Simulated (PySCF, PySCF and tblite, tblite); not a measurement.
# C2H6S: conformers and averaged spectra, part 2 of 3

PySCF and tblite. Atoms count from 0. Earlier steps stand in the parts before.

## 12. Shieldings, conformer 2: PBE0/pcSseg-1 in cyclohexane

Job settings and geometry (Å):

```
{"job": {"xc": "PBE0", "basis": "pcSseg-1", "solvent": "cyclohexane", "kind": "nmr", "pop": false}, "charge": 0, "multiplicity": 1}
C     -1.006804    -0.438870    -0.108909
C      0.199269     0.401906     0.264060
S      1.699203    -0.636889     0.206339
H     -1.922134     0.172118    -0.088572
H     -0.901261    -0.858967    -1.120973
H     -1.140110    -1.276276     0.593229
H      0.313720     1.244127    -0.435499
H      0.082604     0.814519     1.277817
H      2.570804     0.311757     0.610961
```

Output:

```text
coarse grid: 7520 points
cycle   1  E = -477.7061475004  dE =  4.121e-02  |g| = 2.502e-01  |ddm| = 2.462e+00
cycle   2  E = -477.7075678839  dE = -1.420e-03  |g| = 2.565e-01  |ddm| = 5.028e-01
cycle   3  E = -477.7248039524  dE = -1.724e-02  |g| = 2.478e-02  |ddm| = 2.324e-01
cycle   4  E = -477.7249235635  dE = -1.196e-04  |g| = 1.333e-02  |ddm| = 3.985e-02
cycle   5  E = -477.7249658342  dE = -4.227e-05  |g| = 2.774e-03  |ddm| = 1.545e-02
cycle   6  E = -477.7249674351  dE = -1.601e-06  |g| = 9.230e-04  |ddm| = 2.370e-03
final grid: 66400 points
cycle   7  E = -477.7453431350  dE = -1.319e-05  |g| = 6.464e-03  |ddm| = 1.708e-02
cycle   8  E = -477.7453381169  dE =  5.018e-06  |g| = 7.808e-03  |ddm| = 1.164e-02
cycle   9  E = -477.7453533417  dE = -1.522e-05  |g| = 5.236e-04  |ddm| = 6.581e-03
cycle  10  E = -477.7453534099  dE = -6.818e-08  |g| = 9.481e-05  |ddm| = 5.372e-04
cycle  11  E = -477.7453534119  dE = -1.987e-09  |g| = 2.746e-05  |ddm| = 7.599e-05
cycle  12  E = -477.7453534121  dE = -1.625e-10  |g| = 6.780e-06  |ddm| = 2.614e-05
converged SCF energy = -477.7453534121

GIAO shielding tensors (ppm)
atom      isotropic    diamagn.    paramagn.     s11        s22        s33       span
  0 C      168.717     247.247     -78.529    157.056    162.360    186.736     29.680
  1 C      159.998     248.793     -88.794    145.195    161.123    173.677     28.481
  2 S      609.384    1055.327    -445.943    471.964    496.178    860.010    388.046
  3 H       29.901      28.880       1.021     25.363     26.949     37.391     12.028
  4 H       30.167      29.262       0.905     25.967     28.451     36.083     10.116
  5 H       30.146      29.088       1.058     25.959     28.409     36.070     10.111
  6 H       28.674      30.374      -1.699     22.637     27.901     35.485     12.848
  7 H       28.708      30.185      -1.477     22.710     27.914     35.500     12.790
  8 H       29.224      28.923       0.301     21.616     26.426     39.629     18.013
```

Run time: 3.1 s. Hardware: 1 thread of Arm Neoverse V1, shared host; peak memory 0.48 GiB.

In short: HOMO -6.77 eV, LUMO 0.66 eV; dipole 1.96 D.

## 13. Single-point energy, conformer 2: PBE0/def2-TZVP in cyclohexane

The job, as its differences from that of step 12:

```diff
@@ -1,2 +1,2 @@
-{"job": {"xc": "PBE0", "basis": "pcSseg-1", "solvent": "cyclohexane", "kind": "nmr", "pop": false}, "charge": 0, "multiplicity": 1}
+{"job": {"xc": "PBE0", "basis": "def2-TZVP", "solvent": "cyclohexane", "kind": "sp"}, "charge": 0, "multiplicity": 1}
 C     -1.006804    -0.438870    -0.108909
```

Output:

```text
coarse grid: 7520 points
cycle   1  E = -477.8001683609  dE =  3.172e-02  |g| = 2.657e-01  |ddm| = 1.987e+00
cycle   2  E = -477.8001724266  dE = -4.066e-06  |g| = 2.778e-01  |ddm| = 5.013e-01
cycle   3  E = -477.8202534898  dE = -2.008e-02  |g| = 3.046e-02  |ddm| = 2.238e-01
cycle   4  E = -477.8204225637  dE = -1.691e-04  |g| = 1.679e-02  |ddm| = 3.838e-02
cycle   5  E = -477.8204900010  dE = -6.744e-05  |g| = 3.337e-03  |ddm| = 1.473e-02
cycle   6  E = -477.8204922762  dE = -2.275e-06  |g| = 1.064e-03  |ddm| = 2.486e-03
final grid: 66400 points
cycle   7  E = -477.8165664342  dE = -2.750e-05  |g| = 7.646e-03  |ddm| = 2.830e-02
cycle   8  E = -477.8165606493  dE =  5.785e-06  |g| = 8.649e-03  |ddm| = 1.069e-02
cycle   9  E = -477.8165782004  dE = -1.755e-05  |g| = 8.540e-04  |ddm| = 6.223e-03
cycle  10  E = -477.8165783763  dE = -1.759e-07  |g| = 1.883e-04  |ddm| = 6.540e-04
cycle  11  E = -477.8165783850  dE = -8.710e-09  |g| = 3.599e-05  |ddm| = 1.535e-04
cycle  12  E = -477.8165783853  dE = -2.580e-10  |g| = 1.196e-05  |ddm| = 2.884e-05
converged SCF energy = -477.8165783853
```

Wall time 2.6 s (1 thread of Arm Neoverse V1, shared host); peak memory 0.61 GiB.

In short: HOMO -6.75 eV, LUMO 0.51 eV; dipole 1.88 D.

## 14. The ensemble: properties at PBE0/pcSseg-1 in cyclohexane

Job settings and geometry (Å):

```
{"job": {"study": "conf", "smiles": "CCS", "search": {"seed": 7615, "n_embed": 90, "ff_keep": 14, "window": 4.0, "nmax": 5, "temps": [180, 230, 298.15, 330, 400], "t_ref": 298.15, "order": 0.0005, "geom": true}, "level": {"nmr": {"xc": "PBE0", "basis": "pcSseg-1", "solvent": "cyclohexane"}, "sp": {"xc": "PBE0", "basis": "def2-TZVP", "solvent": "cyclohexane"}}, "kind": "conf"}, "charge": 0, "multiplicity": 1}
C     -0.868433     0.399857    -0.271116
C      0.205185    -0.550005     0.221687
S      1.717107    -0.566258    -0.793308
H     -1.144303     0.176793    -1.312378
H     -1.773370     0.323360     0.353478
H     -0.523408     1.445080    -0.232981
H      0.475095    -0.346443     1.269525
H     -0.148047    -1.592625     0.186585
H      2.073735     0.716234    -0.561377
```

Output:

```text
conformer  sym    E(xTB)   E(DFT)   G(298.15 K)  weight  dipole/D
    1     C1      0.000    0.000    0.000   0.7665    1.885
    2     Cs      1.349    0.569    0.704   0.2335    1.881

mean shielding (ppm) by class
class atoms           180 K      230 K   298.15 K      330 K      400 K
  0 C  0            162.902    163.185     163.46    163.558    163.725
  1 C  1            159.342    159.374    159.405    159.416    159.435
  2 S  2            579.409    580.866    582.284    582.787     583.65
  3 H  3,4,5         30.025     30.027     30.029      30.03     30.032
  4 H  6,7           28.898     28.888     28.878     28.875     28.869
  5 H  8             29.532     29.517     29.503     29.497     29.488
```

Against the first level, at 298 K (shifts, ppm; largest changes first):

```csv
atoms,PBE0/pcSseg-1,PBE0/pcSseg-1 in cyclohexane,change
S2,-76,-87,-10
C1,25.2,25.4,+0.3
H8,1.50,1.75,+0.25
C0,21.2,21.4,+0.1
"H6, H7",2.32,2.38,+0.06
"H3, H4, H5",1.21,1.23,+0.01
```

Weights: from PBE0/def2-TZVP energies 1: 77 %, 2: 23 %; from PBE0/def2-TZVP in cyclohexane energies 1: 77 %, 2: 23 % (with a dispersion term where the level has one and the same thermal terms, so they don't follow from the SCF energies alone).

## 15. Shieldings, conformer 1: PBE0/pcSseg-1 in chloroform

Job settings and geometry (Å):

```
{"job": {"xc": "PBE0", "basis": "pcSseg-1", "solvent": "chloroform", "kind": "nmr", "pop": false}, "charge": 0, "multiplicity": 1}
C     -0.868433     0.399857    -0.271116
C      0.205185    -0.550005     0.221687
S      1.717107    -0.566258    -0.793308
H     -1.144303     0.176793    -1.312378
H     -1.773370     0.323360     0.353478
H     -0.523408     1.445080    -0.232981
H      0.475095    -0.346443     1.269525
H     -0.148047    -1.592625     0.186585
H      2.073735     0.716234    -0.561377
```

Output:

```text
coarse grid: 7520 points
cycle   1  E = -477.7100689499  dE =  3.891e-02  |g| = 2.464e-01  |ddm| = 2.455e+00
cycle   2  E = -477.7126349659  dE = -2.566e-03  |g| = 2.433e-01  |ddm| = 4.815e-01
cycle   3  E = -477.7279540853  dE = -1.532e-02  |g| = 2.586e-02  |ddm| = 2.119e-01
cycle   4  E = -477.7280924512  dE = -1.384e-04  |g| = 1.370e-02  |ddm| = 4.118e-02
cycle   5  E = -477.7281363379  dE = -4.389e-05  |g| = 2.400e-03  |ddm| = 1.471e-02
cycle   6  E = -477.7281374647  dE = -1.127e-06  |g| = 9.389e-04  |ddm| = 2.302e-03
final grid: 66400 points
cycle   7  E = -477.7482004410  dE = -1.365e-05  |g| = 6.566e-03  |ddm| = 1.733e-02
cycle   8  E = -477.7481952242  dE =  5.217e-06  |g| = 7.960e-03  |ddm| = 1.207e-02
cycle   9  E = -477.7482110583  dE = -1.583e-05  |g| = 4.649e-04  |ddm| = 6.692e-03
cycle  10  E = -477.7482111106  dE = -5.229e-08  |g| = 9.733e-05  |ddm| = 4.841e-04
cycle  11  E = -477.7482111127  dE = -2.127e-09  |g| = 2.828e-05  |ddm| = 7.732e-05
cycle  12  E = -477.7482111129  dE = -1.795e-10  |g| = 5.644e-06  |ddm| = 2.692e-05
converged SCF energy = -477.7482111129

GIAO shielding tensors (ppm)
atom      isotropic    diamagn.    paramagn.     s11        s22        s33       span
  0 C      162.118     247.859     -85.741    144.314    156.306    185.733     41.419
  1 C      159.380     248.213     -88.833    141.955    163.098    173.087     31.132
  2 S      582.665    1055.425    -472.761    437.656    510.897    799.440    361.784
  3 H       29.998      29.421       0.577     26.409     28.248     35.337      8.928
  4 H       29.768      29.184       0.584     25.050     26.766     37.488     12.438
  5 H       30.227      30.090       0.137     26.400     28.716     35.565      9.164
  6 H       28.565      30.014      -1.450     22.112     28.031     35.550     13.438
  7 H       29.198      29.618      -0.420     23.461     28.004     36.129     12.668
  8 H       29.347      29.171       0.177     22.536     27.262     38.244     15.708
```

It took 3.1 s on 1 thread of Arm Neoverse V1, shared host; peak memory 0.49 GiB.

In short: HOMO -6.86 eV, LUMO 0.78 eV; dipole 2.15 D.

## 16. Single-point energy, conformer 1: PBE0/def2-TZVP in chloroform

The job, as its differences from that of step 15:

```diff
@@ -1,2 +1,2 @@
-{"job": {"xc": "PBE0", "basis": "pcSseg-1", "solvent": "chloroform", "kind": "nmr", "pop": false}, "charge": 0, "multiplicity": 1}
+{"job": {"xc": "PBE0", "basis": "def2-TZVP", "solvent": "chloroform", "kind": "sp"}, "charge": 0, "multiplicity": 1}
 C     -0.868433     0.399857    -0.271116
```

Output:

```text
coarse grid: 7520 points
cycle   1  E = -477.8036172632  dE =  2.977e-02  |g| = 2.634e-01  |ddm| = 1.979e+00
cycle   2  E = -477.8050804721  dE = -1.463e-03  |g| = 2.654e-01  |ddm| = 4.633e-01
cycle   3  E = -477.8231500519  dE = -1.807e-02  |g| = 3.016e-02  |ddm| = 2.086e-01
cycle   4  E = -477.8233177789  dE = -1.677e-04  |g| = 1.738e-02  |ddm| = 3.723e-02
cycle   5  E = -477.8233893801  dE = -7.160e-05  |g| = 2.672e-03  |ddm| = 1.387e-02
cycle   6  E = -477.8233906947  dE = -1.315e-06  |g| = 1.076e-03  |ddm| = 2.231e-03
final grid: 66400 points
cycle   7  E = -477.8190356968  dE = -2.897e-05  |g| = 7.901e-03  |ddm| = 2.905e-02
cycle   8  E = -477.8190295397  dE =  6.157e-06  |g| = 8.984e-03  |ddm| = 1.096e-02
cycle   9  E = -477.8190485085  dE = -1.897e-05  |g| = 7.890e-04  |ddm| = 6.304e-03
cycle  10  E = -477.8190486543  dE = -1.458e-07  |g| = 1.821e-04  |ddm| = 6.220e-04
cycle  11  E = -477.8190486623  dE = -8.044e-09  |g| = 4.063e-05  |ddm| = 1.461e-04
cycle  12  E = -477.8190486627  dE = -3.482e-10  |g| = 1.227e-05  |ddm| = 3.231e-05
converged SCF energy = -477.8190486627
```

Wall time 2.6 s (1 thread of Arm Neoverse V1, shared host); peak memory 0.61 GiB.

Key values: HOMO -6.83 eV, LUMO 0.61 eV; dipole 2.07 D.

## 17. Shieldings, conformer 2: PBE0/pcSseg-1 in chloroform

Job settings and geometry (Å):

```
{"job": {"xc": "PBE0", "basis": "pcSseg-1", "solvent": "chloroform", "kind": "nmr", "pop": false}, "charge": 0, "multiplicity": 1}
C     -1.006804    -0.438870    -0.108909
C      0.199269     0.401906     0.264060
S      1.699203    -0.636889     0.206339
H     -1.922134     0.172118    -0.088572
H     -0.901261    -0.858967    -1.120973
H     -1.140110    -1.276276     0.593229
H      0.313720     1.244127    -0.435499
H      0.082604     0.814519     1.277817
H      2.570804     0.311757     0.610961
```

Output:

```text
coarse grid: 7520 points
cycle   1  E = -477.7086303042  dE =  3.882e-02  |g| = 2.460e-01  |ddm| = 2.461e+00
cycle   2  E = -477.7104316725  dE = -1.801e-03  |g| = 2.485e-01  |ddm| = 4.821e-01
cycle   3  E = -477.7264942476  dE = -1.606e-02  |g| = 2.423e-02  |ddm| = 2.181e-01
cycle   4  E = -477.7266105422  dE = -1.163e-04  |g| = 1.278e-02  |ddm| = 3.749e-02
cycle   5  E = -477.7266485248  dE = -3.798e-05  |g| = 2.568e-03  |ddm| = 1.438e-02
cycle   6  E = -477.7266498675  dE = -1.343e-06  |g| = 9.112e-04  |ddm| = 2.221e-03
final grid: 66400 points
cycle   7  E = -477.7470196261  dE = -1.328e-05  |g| = 6.427e-03  |ddm| = 1.703e-02
cycle   8  E = -477.7470150581  dE =  4.568e-06  |g| = 7.678e-03  |ddm| = 1.143e-02
cycle   9  E = -477.7470297406  dE = -1.468e-05  |g| = 4.868e-04  |ddm| = 6.321e-03
cycle  10  E = -477.7470297987  dE = -5.812e-08  |g| = 9.079e-05  |ddm| = 4.953e-04
cycle  11  E = -477.7470298005  dE = -1.803e-09  |g| = 2.788e-05  |ddm| = 7.291e-05
cycle  12  E = -477.7470298007  dE = -1.760e-10  |g| = 6.024e-06  |ddm| = 2.611e-05
converged SCF energy = -477.7470298007

GIAO shielding tensors (ppm)
atom      isotropic    diamagn.    paramagn.     s11        s22        s33       span
  0 C      168.770     247.379     -78.609    157.018    162.395    186.897     29.879
  1 C      159.957     248.763     -88.806    144.546    161.260    174.065     29.520
  2 S      616.965    1055.546    -438.582    484.293    500.470    866.130    381.837
  3 H       29.846      28.837       1.009     25.299     26.865     37.373     12.074
  4 H       30.181      29.293       0.888     25.977     28.474     36.092     10.115
  5 H       30.162      29.121       1.041     25.972     28.434     36.081     10.109
  6 H       28.617      30.300      -1.683     22.567     27.813     35.470     12.903
  7 H       28.646      30.111      -1.465     22.635     27.820     35.483     12.848
  8 H       28.985      28.785       0.200     21.356     26.032     39.568     18.213
```

Run time: 3.1 s. Hardware: 1 thread of Arm Neoverse V1, shared host; peak memory 0.48 GiB.

This run: HOMO -6.81 eV, LUMO 0.71 eV; dipole 2.14 D.

## 18. Single-point energy, conformer 2: PBE0/def2-TZVP in chloroform

The job, as its differences from that of step 17:

```diff
@@ -1,2 +1,2 @@
-{"job": {"xc": "PBE0", "basis": "pcSseg-1", "solvent": "chloroform", "kind": "nmr", "pop": false}, "charge": 0, "multiplicity": 1}
+{"job": {"xc": "PBE0", "basis": "def2-TZVP", "solvent": "chloroform", "kind": "sp"}, "charge": 0, "multiplicity": 1}
 C     -1.006804    -0.438870    -0.108909
```

Output:

```text
coarse grid: 7520 points
cycle   1  E = -477.8025019103  dE =  2.948e-02  |g| = 2.620e-01  |ddm| = 1.987e+00
cycle   2  E = -477.8031438592  dE = -6.419e-04  |g| = 2.692e-01  |ddm| = 4.862e-01
cycle   3  E = -477.8218676668  dE = -1.872e-02  |g| = 2.919e-02  |ddm| = 2.090e-01
cycle   4  E = -477.8220238955  dE = -1.562e-04  |g| = 1.597e-02  |ddm| = 3.628e-02
cycle   5  E = -477.8220837750  dE = -5.988e-05  |g| = 3.032e-03  |ddm| = 1.399e-02
cycle   6  E = -477.8220856014  dE = -1.826e-06  |g| = 1.031e-03  |ddm| = 2.349e-03
final grid: 66400 points
cycle   7  E = -477.8181547471  dE = -2.758e-05  |g| = 7.668e-03  |ddm| = 2.828e-02
cycle   8  E = -477.8181494637  dE =  5.283e-06  |g| = 8.572e-03  |ddm| = 1.065e-02
cycle   9  E = -477.8181666225  dE = -1.716e-05  |g| = 8.003e-04  |ddm| = 6.070e-03
cycle  10  E = -477.8181667744  dE = -1.519e-07  |g| = 1.765e-04  |ddm| = 6.089e-04
cycle  11  E = -477.8181667820  dE = -7.603e-09  |g| = 3.622e-05  |ddm| = 1.455e-04
cycle  12  E = -477.8181667823  dE = -2.640e-10  |g| = 1.201e-05  |ddm| = 2.967e-05
converged SCF energy = -477.8181667823
```

It took 2.6 s on 1 thread of Arm Neoverse V1, shared host; peak memory 0.6 GiB.

Key values: HOMO -6.79 eV, LUMO 0.55 eV; dipole 2.07 D.

## 19. Averages: properties at PBE0/pcSseg-1 in chloroform

Job settings and geometry (Å):

```
{"job": {"study": "conf", "smiles": "CCS", "search": {"seed": 7615, "n_embed": 90, "ff_keep": 14, "window": 4.0, "nmax": 5, "temps": [180, 230, 298.15, 330, 400], "t_ref": 298.15, "order": 0.0005, "geom": true}, "level": {"nmr": {"xc": "PBE0", "basis": "pcSseg-1", "solvent": "chloroform"}, "sp": {"xc": "PBE0", "basis": "def2-TZVP", "solvent": "chloroform"}}, "kind": "conf"}, "charge": 0, "multiplicity": 1}
C     -0.868433     0.399857    -0.271116
C      0.205185    -0.550005     0.221687
S      1.717107    -0.566258    -0.793308
H     -1.144303     0.176793    -1.312378
H     -1.773370     0.323360     0.353478
H     -0.523408     1.445080    -0.232981
H      0.475095    -0.346443     1.269525
H     -0.148047    -1.592625     0.186585
H      2.073735     0.716234    -0.561377
```

Output:

```text
conformer  sym    E(xTB)   E(DFT)   G(298.15 K)  weight  dipole/D
    1     C1      0.000    0.000    0.000   0.7724    2.074
    2     Cs      1.349    0.589    0.724   0.2276    2.074

mean shielding (ppm) by class
class atoms           180 K      230 K   298.15 K      330 K      400 K
  0 C  0            163.083     163.36    163.631    163.728    163.895
  1 C  1            159.464    159.488    159.511     159.52    159.534
  2 S  2            587.643    589.069     590.47    590.969    591.829
  3 H  3,4,5         30.007      30.01     30.013     30.014     30.015
  4 H  6,7           28.845     28.835     28.824     28.821     28.814
  5 H  8             29.295      29.28     29.265      29.26     29.251
```

Against the first level, at 298 K (shifts, ppm; largest changes first):

```csv
atoms,PBE0/pcSseg-1,PBE0/pcSseg-1 in chloroform,change
S2,-76,-95,-19
C1,25.2,25.7,+0.5
H8,1.50,1.98,+0.48
C0,21.2,21.5,+0.3
"H6, H7",2.32,2.42,+0.10
"H3, H4, H5",1.21,1.23,+0.02
```

Weights: from PBE0/def2-TZVP energies 1: 77 %, 2: 23 %; from PBE0/def2-TZVP in chloroform energies 1: 77 %, 2: 23 % (with a dispersion term where the level has one and the same thermal terms, so they don't follow from the SCF energies alone).

## 20. Shieldings, conformer 1: PBE0/pcSseg-1 in acetone

Job settings and geometry (Å):

```
{"job": {"xc": "PBE0", "basis": "pcSseg-1", "solvent": "acetone", "kind": "nmr", "pop": false}, "charge": 0, "multiplicity": 1}
C     -0.868433     0.399857    -0.271116
C      0.205185    -0.550005     0.221687
S      1.717107    -0.566258    -0.793308
H     -1.144303     0.176793    -1.312378
H     -1.773370     0.323360     0.353478
H     -0.523408     1.445080    -0.232981
H      0.475095    -0.346443     1.269525
H     -0.148047    -1.592625     0.186585
H      2.073735     0.716234    -0.561377
```

Output:

```text
coarse grid: 7520 points
cycle   1  E = -477.7117472807  dE =  3.729e-02  |g| = 2.444e-01  |ddm| = 2.455e+00
cycle   2  E = -477.7143074794  dE = -2.560e-03  |g| = 2.407e-01  |ddm| = 4.752e-01
cycle   3  E = -477.7292575144  dE = -1.495e-02  |g| = 2.525e-02  |ddm| = 2.065e-01
cycle   4  E = -477.7293903746  dE = -1.329e-04  |g| = 1.329e-02  |ddm| = 3.970e-02
cycle   5  E = -477.7294310470  dE = -4.067e-05  |g| = 2.318e-03  |ddm| = 1.412e-02
cycle   6  E = -477.7294320974  dE = -1.050e-06  |g| = 9.237e-04  |ddm| = 2.254e-03
final grid: 66400 points
cycle   7  E = -477.7494935360  dE = -1.373e-05  |g| = 6.529e-03  |ddm| = 1.728e-02
cycle   8  E = -477.7494886939  dE =  4.842e-06  |g| = 7.846e-03  |ddm| = 1.187e-02
cycle   9  E = -477.7495040430  dE = -1.535e-05  |g| = 4.457e-04  |ddm| = 6.494e-03
cycle  10  E = -477.7495040908  dE = -4.776e-08  |g| = 9.437e-05  |ddm| = 4.644e-04
cycle  11  E = -477.7495040928  dE = -1.995e-09  |g| = 2.849e-05  |ddm| = 7.568e-05
cycle  12  E = -477.7495040929  dE = -1.808e-10  |g| = 5.251e-06  |ddm| = 2.706e-05
converged SCF energy = -477.7495040929

GIAO shielding tensors (ppm)
atom      isotropic    diamagn.    paramagn.     s11        s22        s33       span
  0 C      162.304     247.889     -85.585    144.341    156.585    185.987     41.646
  1 C      159.480     248.236     -88.756    141.796    163.215    173.429     31.633
  2 S      589.160    1055.600    -466.440    445.815    516.275    805.388    359.573
  3 H       30.044      29.464       0.580     26.439     28.306     35.386      8.947
  4 H       29.738      29.146       0.592     25.014     26.714     37.486     12.472
  5 H       30.172      30.046       0.126     26.323     28.657     35.536      9.213
  6 H       28.526      29.964      -1.439     22.058     27.975     35.544     13.486
  7 H       29.158      29.590      -0.432     23.395     27.963     36.117     12.722
  8 H       29.151      29.055       0.095     22.314     26.950     38.188     15.873
```

Run time: 3.1 s. Hardware: 1 thread of Arm Neoverse V1, shared host; peak memory 0.49 GiB.

This run: HOMO -6.89 eV, LUMO 0.82 eV; dipole 2.29 D.

## 21. Single-point energy, conformer 1: PBE0/def2-TZVP in acetone

The job, as its differences from that of step 20:

```diff
@@ -1,2 +1,2 @@
-{"job": {"xc": "PBE0", "basis": "pcSseg-1", "solvent": "acetone", "kind": "nmr", "pop": false}, "charge": 0, "multiplicity": 1}
+{"job": {"xc": "PBE0", "basis": "def2-TZVP", "solvent": "acetone", "kind": "sp"}, "charge": 0, "multiplicity": 1}
 C     -0.868433     0.399857    -0.271116
```

Output:

```text
coarse grid: 7520 points
cycle   1  E = -477.8052120016  dE =  2.823e-02  |g| = 2.616e-01  |ddm| = 1.979e+00
cycle   2  E = -477.8067753085  dE = -1.563e-03  |g| = 2.626e-01  |ddm| = 4.592e-01
cycle   3  E = -477.8244117550  dE = -1.764e-02  |g| = 2.927e-02  |ddm| = 2.037e-01
cycle   4  E = -477.8245715394  dE = -1.598e-04  |g| = 1.668e-02  |ddm| = 3.605e-02
cycle   5  E = -477.8246365811  dE = -6.504e-05  |g| = 2.582e-03  |ddm| = 1.353e-02
cycle   6  E = -477.8246378111  dE = -1.230e-06  |g| = 1.057e-03  |ddm| = 2.307e-03
final grid: 66400 points
cycle   7  E = -477.8202824376  dE = -2.911e-05  |g| = 7.865e-03  |ddm| = 2.897e-02
cycle   8  E = -477.8202768058  dE =  5.632e-06  |g| = 8.848e-03  |ddm| = 1.087e-02
cycle   9  E = -477.8202951102  dE = -1.830e-05  |g| = 7.585e-04  |ddm| = 6.171e-03
cycle  10  E = -477.8202952441  dE = -1.339e-07  |g| = 1.739e-04  |ddm| = 6.011e-04
cycle  11  E = -477.8202952514  dE = -7.276e-09  |g| = 4.031e-05  |ddm| = 1.428e-04
cycle  12  E = -477.8202952518  dE = -3.472e-10  |g| = 1.197e-05  |ddm| = 3.169e-05
converged SCF energy = -477.8202952518
```

Run time: 2.6 s. Hardware: 1 thread of Arm Neoverse V1, shared host; peak memory 0.61 GiB.

In short: HOMO -6.86 eV, LUMO 0.64 eV; dipole 2.22 D.

(Part 2 of 3 ends here.)
